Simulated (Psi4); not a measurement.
# B2H4Cl− (SMILES [BH3-]BCl) at SVWN5/6-311+G(d,p)

What is the vertical ionisation energy of B2H4Cl− at SVWN5/6-311+G**? 

The results are computed with Psi4 1.11.

4 further runs of the same task are left out: 4 set aside as unsound or not needed.

### Step 1. The structure to begin with

B2H4Cl−: 7 atoms, total charge -1, spin state singlet. SMILES: `[BH3-]BCl`. Geometry: relaxed at GFN2-xTB.

Bond lengths: B1–B2 1.665 Å, B2–Cl3 1.766 Å, B1–H4 1.240 Å, B1–H5 1.226 Å, B1–H6 1.221 Å, B2–H7 1.200 Å. Angles: B1–B2–Cl3 125.4°, B1–B2–H7 125.8°, Cl3–B2–H7 108.2°, B2–B1–H4 101.6°, B2–B1–H5 113.6°, B2–B1–H6 117.7°, H4–B1–H5 106.0°, H4–B1–H6 107.3°, H5–B1–H6 109.5°.

### Step 2. Energy and forces at SVWN5/6-311+G(d,p)

b2clh4.py

```python
import psi4

psi4.set_memory(1600000000)
psi4.set_num_threads(1)
psi4.set_output_file('b2clh4.out', False)

m = psi4.geometry("""
-1 1
B     -0.652560     0.420920    -0.048340
B      0.833980    -0.327180     0.003960
Cl     1.421600    -1.344170     1.322400
H     -1.345000    -0.438940    -0.612090
H     -0.679840     1.406970    -0.776110
H     -1.193070     0.683960     1.014550
H      1.614890    -0.401560    -0.904370
symmetry c1
""")

psi4.set_options({
    'basis': '6-311+G**',
    'reference': 'rks',
    'puream': True,
    'e_convergence': 1e-09,
    'd_convergence': 1e-08,
    'scf_type': 'pk',
    'dft_radial_points': 99,
    'dft_spherical_points': 590,
})

e = psi4.gradient('scf', dft_functional={"name": "SVWN5", "x_functionals": {"LDA_X": {}}, "c_functionals": {"LDA_C_VWN": {}}}, molecule=m)
print('gradient / Eh bohr^-1')
print(e.np.round(6))
```

The run is started by

```console
python b2clh4.py
```

b2clh4.out:

```text
[...]
  Running in c1 symmetry.
[...]
  Nuclear repulsion =   73.711127415155133
[...]
  Multiplicity = 1
[...]
  Nalpha       = 16
  Nbeta        = 16
[...]
    Number of basis functions: 98
[...]
   @RKS iter   1:  -509.55216238042271    1.42789e-01   1.06136e-02 ADIIS/DIIS
[...]
   @RKS iter  13:  -510.29204632805136   -4.88853e-12   4.85240e-09 DIIS
[...]
    Orbital Energies [Eh]
    ---------------------
    Doubly Occupied:
       1A   -100.169750     2A     -8.971925     3A     -6.829852
       4A     -6.826061     5A     -6.822928     6A     -6.254859
       7A     -6.135358     8A     -0.587191     9A     -0.281867
      10A     -0.224186    11A     -0.169473    12A     -0.144107
      13A     -0.113194    14A     -0.067215    15A     -0.052429
      16A     -0.025796
[...]
  @RKS Final Energy:  -510.29204632805136
   => Energetics <=
    Nuclear Repulsion Energy =             73.7111274151551328
    One-Electron Energy =                -856.2778099110754511
    Two-Electron Energy =                 308.1192639846086081
    DFT Exchange-Correlation Energy =     -35.8446278167396812
    Empirical Dispersion Energy =           0.0000000000000000
    VV10 Nonlocal Energy =                  0.0000000000000000
    Total Energy =                       -510.2920463280513559
[...]
 Multipole Moments:
 ------------------------------------------------------------------------------------
     Multipole            Electronic (a.u.)      Nuclear  (a.u.)        Total (a.u.)
 ------------------------------------------------------------------------------------
 L = 1.  Multiply by 2.5417464519 to convert [e a0] to [Debye]
 Dipole X            :          5.5361623           -3.7383066            1.7978556
 Dipole Y            :         -4.3959147            2.9927050           -1.4032098
 Dipole Z            :          3.9835658           -3.0419806            0.9415852
 Magnitude           :                                                    2.4673600
[...]
  -Total Gradient:
     Atom            X                  Y                   Z
    ------   -----------------  -----------------  -----------------
       1       -0.010847852670    -0.001252613197    -0.004702362665
       2        0.024750356614    -0.012826998960     0.012203573710
       3       -0.006664714611     0.010820806076    -0.016585051238
       4       -0.000381703670     0.004218424195     0.002661284386
       5       -0.001087405522    -0.002098267297     0.004742738599
       6        0.001682265773     0.001431109574    -0.005607451477
       7       -0.007446936475    -0.000283706010     0.007286493639
[...]
```

On the terminal:

```text
gradient / Eh bohr^-1
[[-0.010848 -0.001253 -0.004702]
 [ 0.02475  -0.012827  0.012204]
 [-0.006665  0.010821 -0.016585]
 [-0.000382  0.004218  0.002661]
 [-0.001087 -0.002098  0.004743]
 [ 0.001682  0.001431 -0.005607]
 [-0.007447 -0.000284  0.007286]]
```

Run time: 17 s. Hardware: 1 thread of Intel Xeon Platinum 8488C (Sapphire Rapids), shared host; peak memory 0.64 GiB.

### Step 3. Doublet neutral B2H4Cl, same level

b2clh4.inp

```
memory 1600 mb

molecule {
  0 2
  B     -1.23315968     0.79542352    -0.09134936
  B      1.57599379    -0.61828059     0.00748332
  Cl     2.68643466    -2.54011316     2.49897383
  H     -2.54168164    -0.82947639    -1.15668246
  H     -1.28471141     2.65878797    -1.46663534
  H     -2.25457555     1.29249708     1.91722164
  H      3.05169982    -0.75883842    -1.70901162
  units bohr
  symmetry c1
}

set globals {
  basis                6-311+G**
  reference            uks
  puream               true
  e_convergence        1e-09
  d_convergence        1e-08
  scf_type             pk
  dft_radial_points    99
  dft_spherical_points 590
  maxiter              200
}

result = gradient("scf", dft_functional={"name": "SVWN5", "x_functionals": {"LDA_X": {}}, "c_functionals": {"LDA_C_VWN": {}}})
print_variables()
```

The run is started by

```console
psi4 -n 1 b2clh4.inp b2clh4.out
```

b2clh4.out (excerpt; [...] marks lines left out):

```text
[...]
  Running in c1 symmetry.
[...]
  Nuclear repulsion =   73.711127448241228
[...]
  Multiplicity = 2
[...]
  Nalpha       = 16
  Nbeta        = 15
[...]
    Number of basis functions: 98
[...]
   @UKS iter   1:  -509.27631232578096    4.18639e-01   1.10778e-02 ADIIS/DIIS
[...]
   @UKS iter  17:  -510.15130790528048   -1.98952e-12   2.92752e-09 DIIS
[...]
   @S^2 Observed:                7.513219135E-01
[...]
  @UKS Final Energy:  -510.15130790528048
   => Energetics <=
    Nuclear Repulsion Energy =             73.7111274482412284
    One-Electron Energy =                -848.9350358088261146
    Two-Electron Energy =                 300.6279016818070886
    DFT Exchange-Correlation Energy =     -35.5553012265026496
    Empirical Dispersion Energy =           0.0000000000000000
    VV10 Nonlocal Energy =                  0.0000000000000000
    Total Energy =                       -510.1513079052804756
[...]
 Multipole Moments:
 ------------------------------------------------------------------------------------
     Multipole            Electronic (a.u.)      Nuclear  (a.u.)        Total (a.u.)
 ------------------------------------------------------------------------------------
 L = 1.  Multiply by 2.5417464519 to convert [e a0] to [Debye]
 Dipole X            :          4.4086829           -3.7383066            0.6703763
 Dipole Y            :         -3.4780666            2.9927050           -0.4853617
 Dipole Z            :          3.0594130           -3.0419806            0.0174324
 Magnitude           :                                                    0.8278189
[...]
  -Total Gradient:
     Atom            X                  Y                   Z
    ------   -----------------  -----------------  -----------------
       1        0.040426013845    -0.034593134726     0.004618931309
       2       -0.011400889399     0.037102402104    -0.022552823810
       3        0.010728957048    -0.014599321140     0.010028895959
       4       -0.017728391619     0.012431101043     0.003048796215
       5       -0.010111460313     0.005001430177     0.000454517571
       6       -0.013955868795     0.005163527737    -0.007030286792
       7        0.002045722435    -0.010497294571     0.011431192407
[...]
```

It took 32 s on 1 thread of Intel Xeon Platinum 8488C (Sapphire Rapids), shared host; peak memory 0.64 GiB.

### Step 4. Outcome

At SVWN5/6-311+G**:

| quantity | value |
| --- | --- |
| singlet B2H4Cl−: total energy | -510.29205 Eh |
| singlet B2H4Cl−: HOMO energy | -0.70 eV |
| singlet B2H4Cl−: LUMO energy | 2.84 eV |
| singlet B2H4Cl−: HOMO–LUMO gap (to an unbound level, set by the basis) | 3.55 eV |
| singlet B2H4Cl−: largest force on an atom | 1.565 eV/Å |
| doublet neutral B2H4Cl: total energy | -510.15131 Eh |
| doublet neutral B2H4Cl: dipole moment | 2.10 D |
| doublet neutral B2H4Cl: HOMO energy (highest over α and β) | -7.35 eV |
| doublet neutral B2H4Cl: LUMO energy (lowest over α and β) | -7.00 eV |
| doublet neutral B2H4Cl: ⟨S²⟩ | 0.751 |
| doublet neutral B2H4Cl: largest force on an atom | 2.746 eV/Å |
| vertical detachment energy (to the doublet neutral) | 3.830 eV |

Removing an electron at fixed nuclei costs 3.83 eV (88 kcal/mol). The largest force (singlet B2H4Cl−) is 1.56 eV/Å: the shape isn't a stationary point for this species at this level. −ε(HOMO) before ionisation, 0.70 eV, is 3.13 eV below this ionisation energy.
